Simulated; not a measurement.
Job for the program: U-r2SCAN/def2-TZVPP on Na2, a point of a bond scan (R = 4.583 Å).

Input:
```yaml
crystal:
  periodic: [false, false, false]
  atoms:
    - {symbol: Na, position_ang: [-0.00000000, -0.00000000, -1.52777963]}
    - {symbol: Na, position_ang: [0.00000000, 0.00000000, 3.05555926]}
basis:
  gaussian:
    orbitals: def2-TZVPP
hamiltonian:
  xc: {name: r2SCAN}
magnetization: {spin_polarized: true, initial_magnetization: 0}
```

Output:

```
WARN dft: RAYON_NUM_THREADS=2 ignored (pool sized by the plan → 2); use --threads N
Functional definition: r2SCAN
integrals: 0.02 GiB planned
554 factors; their error is unknown
mean field: 0.21 GiB planned
mean field evaluation 1: about -8829.8495 eV, gradient 2.8e0 eV
mean field evaluation 2: about -8829.8959 eV, gradient 2.2e0 eV
mean field evaluation 4: about -8829.9255 eV, gradient 1.2e-1 eV
mean field evaluation 8: about -8829.9155 eV, gradient 1.0e-2 eV
mean field evaluation 16: about -8829.9766 eV, gradient 4.2e-1 eV
mean field evaluation 32: about -8830.0942 eV, gradient 1.2e-2 eV
mean field evaluation 64: about -8829.0832 eV, gradient 2.9e0 eV
mean field -8830.09416597 eV, -324.4999753467 hartree, gradient 6.7e-5 eV, S^2 0.678393; 9 other end points of the search recorded, 0 dependent functions left out
reference -8830.09423667 eV, -324.4999779449 hartree; 11, 11 occupied and 53, 53 virtual orbitals, 554 factors
Total energy: -8830.09423667 eV, -324.4999779449 hartree
```

Self-consistency was reached. Its determinant has ⟨S²⟩ = 0.68, a mixture of spin states.

Cost: around 9 core-seconds (rough).
